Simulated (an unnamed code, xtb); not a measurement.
# Redistribution: BH(CH3)(OH) + BH2(SH) → BH(CH3)(SH) + BH2(OH)

Species: BH(CH3)(OH), singlet; BH2(SH), singlet; BH(CH3)(SH), singlet; BH2(OH), singlet. The partners trade OH for SH; both sit on B, so the bond types are kept.

Shapes, held fixed at every level: PBE0-D4/def2-TZVP. Flexible molecules stand in one conformer, not always the lowest. Programs: unnamed code, xtb 6.7.1, xtb 6.7.1 later snapshot. The zero-point and thermal change to 298 K, harmonic and unscaled (PBE0-D4/def2-TZVP), is +0.5 kJ/mol.

| level | kind | ΔH(298 K) (kJ/mol) | less CCSD(T)/CBS estimate | core time (sum over the molecules) |
| --- | --- | --- | --- | --- |
| GFN0-xTB | semi-empirical | +11.5 | +6.2 | – |
| SPW92/def2-TZVPP | LDA | +7.3 | +2.0 | 5.9 s |
| r2SCAN-D4/def2-TZVPP | meta-GGA | +6.5 | +1.2 | 17 s |
| BHLYP-D4/def2-TZVPP | global hybrid | +5.2 | -0.1 | 9.6 s |
| r2SCAN0-D4/def2-TZVPP | global hybrid | +6.2 | +0.9 | 17 s |
| wB97X-V/def2-TZVPP | range-separated hybrid | +5.7 | +0.4 | 28 s |
| B2PLYP/def2-TZVPP | double hybrid | +6.1 | +0.8 | 16 s |
| CCSD/def2-TZVPP | coupled cluster or CI | +6.0 | +0.7 | – |
| CCSD(T)/CBS estimate | coupled cluster or CI | +5.3 | 0.0 | 3.9 min |

The highest level, CCSD(T)/CBS estimate, gives ΔH(298 K) = +5.3 kJ/mol; the levels span +5.2 to +11.5. The column of differences is taken from that level and isn't an error. No measured value is set beside it here. The CBS estimate extrapolates MP2 from def2-TZVPP and def2-QZVPP and adds CCSD(T) − MP2 in the triple-zeta set, cores frozen. Core time is wall time times threads, on shared x86 and Arm servers, and rough.

Timing: PBE0-D4/def2-TZVP vibrational analysis in the unnamed code (4 runs, 5 to 8 atoms), 8 to 62 s each on 2 threads. The times give a sense of scale. Some hosts were shared, and the unnamed code was a development build.
